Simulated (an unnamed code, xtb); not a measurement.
**Relative energy of two isomers of C2H4B−**

We compare X, `C=[B-]=C`, a singlet, with Y, `[BH3-]C#C`, a singlet. Both are isolated ions in the gas phase, relaxed with B3LYP-D3(BJ)/def2-SVPD.

X (Å):

```yaml
atoms:
  - { symbol: C, position_ang: [-0.3313, 1.0343, -0.5621] }
  - { symbol: C, position_ang: [-0.8433, 0.4188, 2.1878] }
  - { symbol: B, position_ang: [-0.5874, 0.7266, 0.8128] }
  - { symbol: H, position_ang: [0.1696, 1.9552, -0.8880] }
  - { symbol: H, position_ang: [-0.6174, 0.3715, -1.3891] }
  - { symbol: H, position_ang: [-0.1365, -0.1329, 2.8212] }
  - { symbol: H, position_ang: [-1.7647, 0.7123, 2.7073] }
```

Y (Å):

```xyz
7

C    -0.1482    0.8427    1.2073
C     0.7744    1.0515    1.9903
B    -1.3386    0.5732    0.1971
H    -2.3337    0.1596    0.8126
H    -1.0016   -0.2786   -0.6401
H    -1.6397    1.6214   -0.3951
H     1.5794    1.2338    2.6735
```

Runs give these differences E(Y) − E(X): GFN2-xTB −1.443 eV; HF/STO-3G −1.793 eV (at GFN2-xTB geometries); r2SCAN-D4/def2-SVPD +0.032 eV (at GFN2-xTB geometries).

Task: Estimate E(Y) − E(X) at the level CCSD(T)/def2-SVPD + ΔMP2/def2-TZVPPD.

Result: Calculated at CCSD(T)/def2-SVPD + ΔMP2/def2-TZVPPD: E(Y) − E(X) = −0.104 eV, so structure Y lies lower.

Level by level:

| level | geometry | E(Y) − E(X) (eV) | departure from the last row (eV) | job, with rough time for the two |
| --- | --- | --- | --- | --- |
| GFN2-xTB | GFN2-xTB | −1.443 | −1.339 | optimisation |
| HF/STO-3G | GFN2-xTB | −1.793 | −1.690 | single point, 0.12 s |
| r2SCAN-D4/def2-SVPD | GFN2-xTB | +0.032 | +0.136 | single point, 1.6 s |
| B3LYP-D3(BJ)/def2-SVPD | B3LYP-D3(BJ)/def2-SVPD | −0.020 | +0.084 | optimisation, 7.8 s |
| HF/def2-SVPD | B3LYP-D3(BJ)/def2-SVPD | −0.080 | +0.024 | part of the CCSD(T) run |
| MP2/def2-SVPD | B3LYP-D3(BJ)/def2-SVPD | −0.156 | −0.052 | part of the CCSD(T) run |
| CCSD(T)/def2-SVPD | B3LYP-D3(BJ)/def2-SVPD | −0.135 | −0.031 | single point |
| CCSD(T)/def2-SVPD + ΔMP2/def2-TZVPPD | B3LYP-D3(BJ)/def2-SVPD | −0.104 |  | single point, 9.2 s |

As drawn, Y has 1 C–B, 1 C≡C, 3 B–H in place of 2 C=B, 3 C–H.

r2SCAN-D4/def2-SVPD puts the two in the other order. B3LYP-D3(BJ)/def2-SVPD finds them nearly level. The largest departure from CCSD(T)/def2-SVPD + ΔMP2/def2-TZVPPD is that of HF/STO-3G, 1.690 eV. The last row adds to CCSD(T) the change of the MP2 difference between the two basis sets, here +0.031 eV.

With harmonic frequencies from B3LYP-D3(BJ)/def2-SVPD (ideal gas, rigid rotor, one conformer each, 298.15 K, 1 atm): on the last row, ΔE + ΔZPE = −0.220, ΔH = −0.219, ΔG = −0.229 eV.

The correlated steps freeze 3 core orbitals. Run with the unnamed code, xtb 6.7.1; the last row on 1 thread of Intel(R) Xeon(R) 6975P-C (Granite Rapids) on a shared host.
